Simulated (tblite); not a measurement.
C₄H₄N (doublet state).
SMILES with atom numbers: `[N:1]#[C:2][C@@H:3]1[CH:4][CH2:5]1` (hydrogens: H6 on C3; H7 on C4; H8, H9 on C5)

Level: GFN2-xTB in tblite, geometry and Hessian alike; calculated harmonic values, unscaled, isolated species. This tight-binding method is rough: wavenumbers can miss measured ones by several per cent, in bad cases by 10 to 20. Open shells enter through the occupations alone, without spin polarisation, and single modes of such species can be off by tens of per cent.

Harmonic wavenumbers (cm⁻¹): 188.4, 197.8, 490.1, 515.6, 605.9, 781.9, 828.4, 915.1, 996.2, 1003.8, 1041.4, 1059.2, 1083.0, 1202.0, 1376.9, 1442.8, 2399.0, 2955.9, 2996.7, 3043.9, 3175.1.

A = 17692, B = 3601, C = 3400 MHz; mass 66.034 u (most abundant isotopes); point group C1, symmetry number 1; spin multiplicity 2.

What is the zero-point energy?

Half the sum of the wavenumbers: 14150 cm⁻¹ = 40.45 kcal/mol.

Give the ideal-gas entropy at 350 K and 1 bar in the rigid-rotor, harmonic-oscillator model (classical rotation).

Translation 39.30, rotation 25.29, vibration 9.14, spin (R ln 2) 1.38: S = 75.1 cal/(mol K).

And Cp and H(350 K) − H(0)?

Cp = 21.55 cal/(mol K), of which vibrations give 13.60 (their classical limit is 21 R = 41.7); H(350 K) − H(0) = 4.77 kcal/mol without the zero-point energy, 1.98 from vibrations.

How do the functions run with temperature in this model?

| T (K) | S (cal/(mol K)) | Cp (cal/(mol K)) | H − H(0) (kcal/mol) | G − H(0) (kcal/mol) | ln q(vib) |
| --- | --- | --- | --- | --- | --- |
| 150 | 61.5 | 12.1 | 1.43 | -7.80 | 0.36 |
| 250 | 68.7 | 16.6 | 2.86 | -14.33 | 0.98 |
| 298.15 | 71.9 | 19.0 | 3.71 | -17.71 | 1.34 |
| 400 | 78.1 | 23.8 | 5.90 | -25.35 | 2.16 |
| 600 | 89.2 | 30.6 | 11.39 | -42.11 | 3.97 |
| 900 | 102.9 | 36.8 | 21.59 | -70.99 | 6.72 |

q(vib) and H(0) count from the zero-point level.

What must be added to the electronic energy to get the Gibbs energy at 350 K and 1 bar?

ZPE + [H(350 K) − H(0)] − T·S = 40.45 + 4.77 − 26.29 = 18.93 kcal/mol.

Which modes carry the vibrational entropy at 350 K?

188.4 cm⁻¹: 2.54; 197.8 cm⁻¹: 2.45; 490.1 cm⁻¹: 0.90; 515.6 cm⁻¹: 0.83; 605.9 cm⁻¹: 0.62; 781.9 cm⁻¹: 0.35 cal/(mol K); the other 15 give 1.44 together.

Hindered rotation and anharmonicity are outside this model. The structure is chiral; the term R ln 2 for an equal mix with its mirror image is left out.

The run took 0.13 s of wall time on one thread of an Arm Neoverse V1, shared host with 32 logical CPUs at a one-minute load of 36. The figure is for the frequency step alone.
